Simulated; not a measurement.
B2Ge, quintet: the ladder up to UCCSDT(Q)

Geometry: that of the B2Ge, triplet, kept fixed.

```xyz
3

B     0.0000    0.0000   -1.6747
B     0.0000    0.0000   -0.1332
Ge    0.0000    0.0000    1.8079
```

Basis cc-pVDZ. Only valence electrons are correlated (noble-gas cores and the filled d shells of p-block atoms frozen), which leaves 10 electrons in 39 orbitals. R marks a restricted (for open shells ROHF) determinant, U an unrestricted one. Active spaces: frontier = (10e, 11o) about the gap. No spin–orbit coupling is included, and no scalar relativity.

Full CI isn't at hand for all of this; UCCSDT(Q) serves as the reference, and is uncertain by the last step of the cluster series or more. The frozen core follows each run's orbitals, which can shift R against U totals by a few meV for light atoms and by up to 0.1 eV past Ca.

```
UHF ⟨S²⟩                          : 6.017
T1 diagnostic (RCCSD)             : 0.0316
largest doubles amplitude (RCCSD) : 0.077
T1 diagnostic (UCCSD)             : 0.0307
```

```tsv
level	E − E(UHF) (eV)
UMP2	-3.9109
UCCSD	-4.9490
UCCSD(T)	-5.1523
```

(1) Estimate how far UCCSDT(Q) in cc-pVDZ lies from UCCSD(T). The table doesn't fix it; the size of (T) and the diagnostics are the guide.

(1) UCCSDT(Q) in cc-pVDZ lies 72 meV below UCCSD(T), which is 35 % of the (T) step (-203 meV). T1 is raised, and the rest is a large part of (T). The miss exceeds 1 kcal/mol.

The other levels:

| level | E − E(UCCSDT(Q)) (meV) | wall time |
| --- | --- | --- |
| UCCSDT | 16 | – |

Run but not shown, since their state, orbitals or frozen core can't be matched to the reference's or they repeat it: RHF, RMP2, CISD, RCCSD, RCCSD(T), BCCD(T), RCCSDT, RCCSDT(Q), CASSCF (frontier space), NEVPT2 (frontier space), MRCISD (frontier space), MRCISD+Q (frontier space).
